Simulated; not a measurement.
System: antifluorite Na₂Se. Method: rVV10 (PAW).

The input as run:

Input:
```yaml
crystal:
  lattice:
    - [0.0, 3.406230806, 3.406230806]
    - [3.406230806, 0.0, 3.406230806]
    - [3.406230806, 3.406230806, 0.0]
  atoms:
    - { symbol: Na, position: [0.25, 0.25, 0.25] }
    - { symbol: Na, position: [0.75, 0.75, 0.75] }
    - { symbol: Se, position: [0.0, 0.0, 0.0] }
basis:
  ecutwfc: 520
  ecutrho_ratio: 4
  xc_grid: 2
kpoints:
  mp_grid: { grid: [8, 8, 8] }
  band_path:
    path:
      - [0.0, 0.0, 0.0]
      - [0.055556, 0.0, 0.055556]
      - [0.111111, 0.0, 0.111111]
      - [0.166667, 0.0, 0.166667]
      - [0.222222, 0.0, 0.222222]
      - [0.277778, 0.0, 0.277778]
      - [0.333333, 0.0, 0.333333]
      - [0.388889, 0.0, 0.388889]
      - [0.444444, 0.0, 0.444444]
      - [0.5, 0.0, 0.5]
      - [0.5625, 0.125, 0.5625]
      - [0.625, 0.25, 0.625]
      - [0.375, 0.375, 0.75]
      - [0.333333, 0.333333, 0.666667]
      - [0.291667, 0.291667, 0.583333]
      - [0.25, 0.25, 0.5]
      - [0.208333, 0.208333, 0.416667]
      - [0.166667, 0.166667, 0.333333]
      - [0.125, 0.125, 0.25]
      - [0.083333, 0.083333, 0.166667]
      - [0.041667, 0.041667, 0.083333]
      - [0.071429, 0.071429, 0.071429]
      - [0.142857, 0.142857, 0.142857]
      - [0.214286, 0.214286, 0.214286]
      - [0.285714, 0.285714, 0.285714]
      - [0.357143, 0.357143, 0.357143]
      - [0.428571, 0.428571, 0.428571]
      - [0.5, 0.5, 0.5]
      - [0.5, 0.458333, 0.541667]
      - [0.5, 0.416667, 0.583333]
      - [0.5, 0.375, 0.625]
      - [0.5, 0.333333, 0.666667]
      - [0.5, 0.291667, 0.708333]
      - [0.5, 0.25, 0.75]
      - [0.5, 0.1875, 0.6875]
      - [0.5, 0.125, 0.625]
      - [0.5, 0.0625, 0.5625]
    npoints: 1
hamiltonian:
  xc: { exchange: rpw86, correlation: pbe }
  dispersion: rvv10
  pseudopotentials: { kind: paw }
scf:
  occupations: { method: fermi_dirac, width: 0.01 }
  convergence: { dr2_threshold: 0.0000000003 }
output:
  forces: true
  stress: true
  eigenvalues: true
  write_bands: true
```

The run printed, among other lines:

```
Crystal: 3 atoms, lattice volume = 79.041 Å³
Basis set: ecut = 520 eV, 2109 PW (Γ), exchange–correlation on 72×72×72 points (8 copies of the dense FFT grid, shifted against one another)
Bands: 21, of which v1, the nominal top of the filled ones, is band 17 counted from 1 (16 counted from 0)
Symmetry: 48 space group operations
Space group: Fm-3m (ITA 225), of the structure as read, at distance tolerance 4.3e-5 Å
k-points: 29 of 512
Functional: x = rpw86, c = pbe(β = 0.06672455060314922) + rvv10(b = 6.3, C = 0.0093)
SCF iter   1: F=—  HF=-8491.086045 eV  |F-HF|=—  |Δ(HF+E_count)|=         —  Δρ=3.01e-3  dr2=1.66e-2
SCF iter   2: F=—  HF=-8491.081544 eV  |F-HF|=—  |Δ(HF+E_count)|=   4.50e-3  Δρ=1.78e-3  dr2=1.73e-3
  ...
SCF iter   7: F=—  HF=-8491.081784 eV  |F-HF|=—  |Δ(HF+E_count)|=   3.50e-8  Δρ=9.84e-7  dr2=6.76e-10
SCF iter   8: F=-8491.081784 eV  HF=-8491.081784 eV  |F-HF|=2.18e-11  |Δ(HF+E_count)|=  5.53e-10  Δρ=1.87e-7  dr2=1.03e-11
SCF 1 converged in 8 iterations: F = -8491.081784 eV  dr2 = 1.03e-11
SCF converged after 8 iterations
Free energy (F): -8491.081784 eV
Internal energy: -8491.081784 eV  (E = F + TS)
E sigma→0 (E₀):  -8491.081784 eV
Fermi energy:    3.578300 eV
--- Forces (eV/Å), atoms counted from 1 ---
  atom   1  Na    -0.00000000     0.00000000    -0.00000000
  atom   2  Na    -0.00000000    -0.00000000     0.00000000
  atom   3  Se    -0.00000000     0.00000000     0.00000000
--- Stress (GPa, compression-positive) ---
       -0.000405      -0.000000       0.000000
        0.000000      -0.000405       0.000000
        0.000000       0.000000      -0.000405
  P = ⅓ Tr σ = -0.0004 GPa (-0.004 kbar)
```

The PAW data were made under PBE.

The result took around 12 core-seconds (rough).
